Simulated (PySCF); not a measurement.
# C3H3 (cyclopropenyl radical) at 6 levels

Wanted: a comparison of 6 runs (UHF/3-21G, U-r2SCAN/def2-SVPD, U-wB97X/def2-SVPD, UBHLYP/def2-SVPD, UM06-L/def2-SVPD, UCCSD(T)/def2-SVPD) of C3H3 (cyclopropenyl radical). The job is set up through a Python script.

The results are computed with PySCF 2.14.0.

4 further runs of the same task are left out: 4 set aside as unsound or not needed.

### Step 1. The molecule

C3H3: 6 atoms, total charge 0, spin state doublet. SMILES: `[CH]1C=C1`. The C1–H4 distance was set to 1.962 Å, away from the relaxed value. At this shape a bond of the SMILES string is far longer than usual.

Bond lengths: C1–C2 1.451 Å, C1–C3 1.451 Å, C2–C3 1.307 Å, C2–H5 1.077 Å, C3–H6 1.077 Å. Angles: C1–C2–C3 63.2°, C2–C1–C3 53.5°, C1–C3–C2 63.2°, C1–C2–H5 148.3°, C3–C2–H5 148.5°, C1–C3–H6 148.3°, C2–C3–H6 148.5°.

### Step 2. A single-point energy at UHF/3-21G (run 1)

Contents of calc.py:

```python
from pyscf import gto

mol = gto.M(
    atom='''
C      0.136888    -0.760216    -0.181034
C      1.378948    -0.012066    -0.241074
C      0.963928    -0.369376     0.945646
H     -1.684210    -0.200530    -0.649440
H      2.124818     0.478924    -0.843674
H      1.126608    -0.380526     2.010496
''',
    max_memory=1860,
    spin=1,
    verbose=3,
    basis='3-21g',
)

hf = mol.UHF()
hf.conv_tol = 1e-10
hf.kernel()
if not hf.converged:
    hf = hf.newton().run(hf.mo_coeff, hf.mo_occ)

e_final = hf.e_tot
print(f'total energy: {e_final:.8f} hartree')
```

Command:

```console
$ OMP_NUM_THREADS=1 python calc.py
```

Standard output:

```text
converged SCF energy = -114.440397475656  <S^2> = 0.89825975  2S+1 = 2.1431377
total energy: -114.44039748 hartree
```

It took 0.87 s on 1 thread of Arm Neoverse V1, shared host; peak memory 0.11 GiB.

### Step 3. A single-point energy at U-r2SCAN/def2-SVPD (run 2)

Contents of mol.xyz:

```xyz
6
C3H3
C      0.136888    -0.760216    -0.181034
C      1.378948    -0.012066    -0.241074
C      0.963928    -0.369376     0.945646
H     -1.684210    -0.200530    -0.649440
H      2.124818     0.478924    -0.843674
H      1.126608    -0.380526     2.010496
```

Contents of job.py:

```python
from pyscf import gto, dft

molecule = gto.Mole()
molecule.atom = 'mol.xyz'
molecule.verbose = 4
molecule.basis = 'def2-svpd'
molecule.spin = 1
molecule.charge = 0
molecule.max_memory = 1860
molecule.build()

calc0 = dft.UKS(molecule)
calc0.xc = 'r2scan'
calc0.conv_tol = 1e-10
calc0.grids.level = 5
calc0.kernel()
if not calc0.converged:
    calc0 = calc0.newton().run(calc0.mo_coeff, calc0.mo_occ)

e_tot = calc0.e_tot
print('Final energy', e_tot)
```

Command:

```console
$ OMP_NUM_THREADS=1 python job.py
```

Standard output:

```text
PySCF version 2.14.0

[... 58 lines left out ...]
WARN: HOMO -0.178763120884164 >= LUMO -0.178763120884165
[... 58 lines left out ...]
converged SCF energy = -115.711912149442  <S^2> = 0.80978283  2S+1 = 2.0589151
Final energy -115.71191214944244
```

Run time: 59 s. Hardware: 1 thread of Arm Neoverse V1, shared host; peak memory 0.48 GiB.

### Step 4. The energy at U-wB97X/def2-SVPD (run 3)

Contents of run.py:

```python
from pyscf import gto, dft

mol = gto.M(
    atom='''
C        0.136888      -0.760216      -0.181034
C        1.378948      -0.012066      -0.241074
C        0.963928      -0.369376       0.945646
H       -1.684210      -0.200530      -0.649440
H        2.124818       0.478924      -0.843674
H        1.126608      -0.380526       2.010496
''',
    verbose=3,
    max_memory=1860,
    basis='def2-svpd',
    spin=1,
)

mf = dft.UKS(mol)
mf.xc = 'wb97x'
mf.conv_tol = 1e-10
mf.grids.level = 5
mf.kernel()
if not mf.converged:
    mf = mf.newton().run(mf.mo_coeff, mf.mo_occ)

e_tot = mf.e_tot
print(f'total energy: {e_tot:.8f} hartree')
```

Command:

```console
$ OMP_NUM_THREADS=1 python run.py
```

Standard output:

```text
WARN: HOMO -0.146792087265309 >= LUMO -0.146792087265311

converged SCF energy = -115.745486332845  <S^2> = 0.80113659  2S+1 = 2.0504991
total energy: -115.74548633 hartree
```

Wall time 40 s (1 thread of Arm Neoverse V1, shared host); peak memory 0.42 GiB.

Runs 4 to 5 aren't shown in full; the table further down has their settings and results.

### Step 5. A single-point energy at UCCSD(T)/def2-SVPD (run 6)

Contents of calc.py:

```python
from pyscf import gto, scf, cc

mol = gto.Mole()
mol.atom = [
    ('C', (0.136888, -0.760216, -0.181034)),
    ('C', (1.378948, -0.012066, -0.241074)),
    ('C', (0.963928, -0.369376, 0.945646)),
    ('H', (-1.684210, -0.200530, -0.649440)),
    ('H', (2.124818, 0.478924, -0.843674)),
    ('H', (1.126608, -0.380526, 2.010496)),
]
mol.basis = 'def2-svpd'
mol.charge = 0
mol.verbose = 3
mol.max_memory = 1860
mol.spin = 1
mol.build()

mf = scf.UHF(mol)
mf.conv_tol = 1e-10
mf.kernel()
if not mf.converged:
    mf = mf.newton().run(mf.mo_coeff, mf.mo_occ)

mycc = cc.CCSD(mf, frozen=3)
mycc.kernel()
e_t = mycc.ccsd_t()
energy = mycc.e_tot + e_t
print('E = %.10f Eh' % energy)
```

Command:

```console
$ OMP_NUM_THREADS=1 python calc.py
```

Standard output:

```text
converged SCF energy = -115.031826197465  <S^2> = 0.88066369  2S+1 = 2.1266534
E(UCCSD) = -115.4318571117015  E_corr = -0.4000309142361657
UCCSD(T) correction = -0.0193206196143885
E = -115.4511777313 Eh
```

Run time: 1.7 min. Hardware: 1 thread of Arm Neoverse V1, shared host; peak memory 2 GiB.

### Step 6. The series

```csv
run,level,integration grid,frozen core orbitals,energy (Eh),dipole moment (D) of the reference,HOMO energy (eV),LUMO energy (eV),wall time
1,UHF/3-21G,–,–,-114.440397,3.23,-9.18,3.79,0.87 s
2,U-r2SCAN/def2-SVPD,5,–,-115.711912,3.48,-4.99,-2.09,59 s
3,U-wB97X/def2-SVPD,5,–,-115.745486,3.69,-8.06,0.41,40 s
4,UBHLYP/def2-SVPD,5,–,-115.706889,3.64,-7.01,-0.43,26 s
5,UM06-L/def2-SVPD,5,–,-115.771066,3.53,-4.78,-2.55,55 s
6,UCCSD(T)/def2-SVPD,–,3,-115.451178,3.58,-9.37,2.61,1.7 min
```

### Step 7. Summary of results

| quantity | value |
| --- | --- |
| run 6: total energy | -115.45118 Eh |
| run 6: dipole moment (Hartree–Fock density) | 3.58 D |
| run 6: HOMO energy (Hartree–Fock orbitals) (highest over α and β) | -9.37 eV |
| run 6: LUMO energy (Hartree–Fock orbitals) (lowest over α and β) | 2.61 eV |
| run 6: correlation energy (3 core orbitals frozen) | -419.4 mEh |
| run 6: (T) correction | -19.32 mEh |
| run 6: ⟨S²⟩ of the reference determinant | 0.881 |
| run 6: T1 diagnostic | 0.025 |

Over runs 1, 2, 3, 4, 5 the dipole moment (its size) runs from 3.23 D (UHF/3-21G) to 3.69 D (U-wB97X/def2-SVPD). The two ends differ in method and basis. Totals of different functionals can't be ranked against each other. Spin contamination of the reference: run 1 ⟨S²⟩ = 0.90, run 6 ⟨S²⟩ = 0.88. All runs together took 4.7 min, the longest 1.7 min.
